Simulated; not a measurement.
**One shape, several levels: [NH4]+ (ammonium)**

Wanted: a comparison of 6 runs (BHLYP/3-21G, UB3LYP/3-21G, UPBE/6-31G, UPBE0/6-31G, RPA@PBE/6-31G, UMP2/6-31G) of [NH4]+ (ammonium). 

The results are computed with an electronic-structure code.

2 further runs of the same task are left out: 2 set aside as unsound or not needed.

## 1. The structure to begin with

[NH4]+: 5 atoms, total charge +1, spin state singlet. SMILES: `[NH4+]`. The H2–N1 distance was set to 1.535 Å, away from the relaxed value. At this shape a bond of the SMILES string is far longer than usual.

Bond lengths: N1–H3 1.024 Å, N1–H4 1.024 Å, N1–H5 1.024 Å. Angles: H3–N1–H4 109.5°, H3–N1–H5 109.5°, H4–N1–H5 109.5°.

## 2. The energy at BHLYP/3-21G (run 1)

job.yaml

```yaml
crystal:
  periodic: [false, false, false]
  atoms:
    - {symbol: "N", position_ang: [-0.226667, 0.223962, -0.400536]}
    - {symbol: H, position_ang: [0.453330, -0.447860, 0.801010]}
    - {symbol: H, position_ang: [-1.199107, 0.440132, -0.165326]}
    - {symbol: H, position_ang: [-0.202737, -0.409508, -1.204186]}
    - {symbol: H, position_ang: [0.268483, 1.089082, -0.633116]}
basis:
  gaussian:
    orbitals: 3-21G.json
total_charge: 1
hamiltonian:
  xc: {name: BHLYP}
accuracy: high
```

The basis set 3-21G is read from a file made from the Basis Set Exchange's data (not shown).

Command:

```bash
$ dft run job.yaml --threads 1 --pin off --max-ram 3480MiB --events-out events.jsonl --progress --plain --runs-dir runs
```

Standard output:

```text
Warning: RAYON_NUM_THREADS=1 ignored (pool sized by the plan → 1); use --threads N
Functional definition: BHLYP
  name "BHLYP"
  parameter a = 0.5
  exchange = (1 - a)*b88_x + a*exact_x
  correlation = lyp_c
337 factors; integrals over basis functions are off by at most 4.7e-9 eV
mean field evaluation 1: about -1528.4859 eV, gradient 6.6e1 eV
mean field evaluation 2: about -1526.8539 eV, gradient 6.6e1 eV
mean field evaluation 4: about -1536.7241 eV, gradient 3.9e-1 eV
mean field evaluation 8: about -1536.7141 eV, gradient 1.7e-3 eV
mean field -1536.71405377 eV, -56.4731998538 hartree, gradient 3.5e-8 eV, S^2 0.000000; 0 other end points of the search recorded, 0 dependent functions left out
reference -1536.71406909 eV, -56.4732004169 hartree; 5, 5 occupied and 12, 12 virtual orbitals, 337 factors
Total energy: -1536.71406909 eV, -56.4732004169 hartree
```

Run time: 0.54 s. Hardware: 1 thread of Arm Neoverse V1, shared host.

## 3. The energy at UB3LYP/3-21G (run 2)

molecule.yaml

```yaml
crystal:
  periodic: [false, false, false]
  atoms:
    - {symbol: "N", position_ang: [-0.226667, 0.223962, -0.400536]}
    - {symbol: H, position_ang: [0.453330, -0.447860, 0.801010]}
    - {symbol: H, position_ang: [-1.199107, 0.440132, -0.165326]}
    - {symbol: H, position_ang: [-0.202737, -0.409508, -1.204186]}
    - {symbol: H, position_ang: [0.268483, 1.089082, -0.633116]}
basis:
  gaussian:
    orbitals: 3-21G.json
accuracy: high
hamiltonian:
  xc: {name: B3LYP}
total_charge: 1
magnetization:
  spin_polarized: true
```

The basis set 3-21G is read from a file made from the Basis Set Exchange's data (not shown).

Command:

```bash
$ dft run molecule.yaml --threads 1 --pin off --max-ram 3480MiB --events-out events.jsonl --progress --plain --runs-dir runs
```

Standard output:

```text
Warning: RAYON_NUM_THREADS=1 ignored (pool sized by the plan → 1); use --threads N
Functional definition: B3LYP
  name "B3LYP"
  parameter a0 = 0.2
  parameter ax = 0.72
  parameter ac = 0.81
  exchange = (1 - a0 - ax)*slater_x + ax*b88_x + a0*exact_x
  correlation = (1 - ac)*vwn_rpa_c + ac*lyp_c
337 factors; integrals over basis functions are off by at most 4.7e-9 eV
mean field evaluation 1: about -1525.3384 eV, gradient 5.8e1 eV
mean field evaluation 2: about -1510.1978 eV, gradient 7.2e1 eV
mean field evaluation 4: about -1537.9865 eV, gradient 7.4e-1 eV
mean field evaluation 8: about -1537.9764 eV, gradient 1.4e-3 eV
mean field evaluation 16: about -1537.9764 eV, gradient 2.6e-8 eV
mean field -1537.97635944 eV, -56.5195887317 hartree, gradient 2.6e-8 eV, S^2 0.000000; 0 other end points of the search recorded, 0 dependent functions left out
reference -1537.97638176 eV, -56.5195895518 hartree; 5, 5 occupied and 12, 12 virtual orbitals, 337 factors
Total energy: -1537.97638176 eV, -56.5195895518 hartree
```

It took 0.95 s on 1 thread of Arm Neoverse V1, shared host; peak memory 0.1 GiB.

Run 3 isn't shown in full; the table further down has it.

## 4. A single-point energy at UPBE0/6-31G (run 4)

in.yaml

```yaml
crystal:
  periodic: [false, false, false]
  atoms:
    - {symbol: N, position_ang: [-0.226667, 0.223962, -0.400536]}
    - {symbol: H, position_ang: [0.453330, -0.447860, 0.801010]}
    - {symbol: H, position_ang: [-1.199107, 0.440132, -0.165326]}
    - {symbol: H, position_ang: [-0.202737, -0.409508, -1.204186]}
    - {symbol: H, position_ang: [0.268483, 1.089082, -0.633116]}
basis:
  gaussian:
    orbitals: 6-31G
total_charge: 1
magnetization:
  spin_polarized: true
  initial_magnetization: 0
hamiltonian:
  xc: pbe0
accuracy: high
```

Command:

```bash
$ dft run in.yaml --threads 1 --pin off --max-ram 3480MiB --events-out events.jsonl --progress --plain --runs-dir runs
```

Standard output:

```text
Warning: RAYON_NUM_THREADS=1 ignored (pool sized by the plan → 1); use --threads N
Functional definition: PBE0
  name "PBE0"
  parameter a = 0.25
  parameter kappa = 0.804
  parameter beta = 0.06672455060314922
  exchange = (1 - a)*pbe_x(kappa = kappa, mu = beta*pi^2/3) + a*exact_x
  correlation = pbe_c(beta = beta)
408 factors; integrals over basis functions are off by at most 2.0e-9 eV
mean field evaluation 1: about -1530.3479 eV, gradient 5.6e1 eV
mean field evaluation 2: about -1516.9772 eV, gradient 7.0e1 eV
mean field evaluation 4: about -1543.8304 eV, gradient 6.4e-1 eV
mean field evaluation 8: about -1543.8247 eV, gradient 1.9e-3 eV
mean field -1543.82472763 eV, -56.7345122983 hartree, gradient 4.1e-8 eV, S^2 0.000000; 0 other end points of the search recorded, 0 dependent functions left out
reference -1543.82472886 eV, -56.7345123436 hartree; 5, 5 occupied and 12, 12 virtual orbitals, 408 factors
Total energy: -1543.82472886 eV, -56.7345123436 hartree
```

It took 0.95 s on 1 thread of Arm Neoverse V1, shared host; peak memory 0.1 GiB.

Run 5 isn't shown in full; the table further down has it.

## 5. A single-point energy at UMP2/6-31G (run 6)

Changes to molecule.yaml since step 3:

```diff
@@ -10,6 +10,3 @@
   gaussian:
-    orbitals: 3-21G.json
-accuracy: high
-hamiltonian:
-  xc: {name: B3LYP}
+    orbitals: 6-31G
 total_charge: 1
@@ -17 +14,6 @@
   spin_polarized: true
+  initial_magnetization: 0
+correlation:
+  method: mp2
+  frozen_orbitals: {H: 0, "N": 1}
+accuracy: high
```

Command:

```bash
$ dft run molecule.yaml --threads 1 --pin off --max-ram 3480MiB --events-out events.jsonl --progress --plain --runs-dir runs
```

Standard output:

```text
Warning: RAYON_NUM_THREADS=1 ignored (pool sized by the plan → 1); use --threads N
Functional definition: HF
  name "HF"
  exchange = exact_x
  correlation = 0
408 factors; integrals over basis functions are off by at most 2.0e-9 eV
mean field evaluation 1: about -1530.6672 eV, gradient 3.3e1 eV
mean field evaluation 2: about -1530.6647 eV, gradient 3.3e1 eV
mean field evaluation 4: about -1535.3316 eV, gradient 1.0e0 eV
mean field evaluation 8: about -1535.3429 eV, gradient 1.6e-5 eV
mean field evaluation 16: about -1535.2525 eV, gradient 9.1e-1 eV
mean field -1535.34288522 eV, -56.4228103389 hartree, gradient 1.3e-8 eV, S^2 0.000000; 2 other end points of the search recorded, 0 dependent functions left out
1 core orbitals not correlated: weight in the atoms' cores, before any rotation towards them, 1.000 or more for the frozen orbitals, at most 0.000 for the correlated occupied ones
reference -1535.34288522 eV, -56.4228103389 hartree; 4, 4 occupied and 12, 12 virtual orbitals, 408 factors
second order -3.57629770 eV of doubles, -0.00000000 eV of singles
Total energy: -1538.91918291 eV, -56.5542368551 hartree
```

It took 0.12 s on 1 thread of Arm Neoverse V1, shared host.

## 6. The series

```csv
run,level,frozen core orbitals,energy (Eh),wall time
1,BHLYP/3-21G,–,-56.473200,0.54 s
2,UB3LYP/3-21G,–,-56.519590,0.95 s
3,UPBE/6-31G,–,-56.735275,0.95 s
4,UPBE0/6-31G,–,-56.734512,0.95 s
5,RPA@PBE/6-31G,1,-56.637238,0.89 s
6,UMP2/6-31G,1,-56.554237,0.12 s
```

## 7. Outcome

| quantity | value |
| --- | --- |
| run 6: total energy | -56.55424 Eh |
| run 6: correlation energy (1 core orbital frozen) | -131.4 mEh |

Totals of different functionals can't be ranked against each other. All runs together took 4.4 s, the longest 0.95 s.
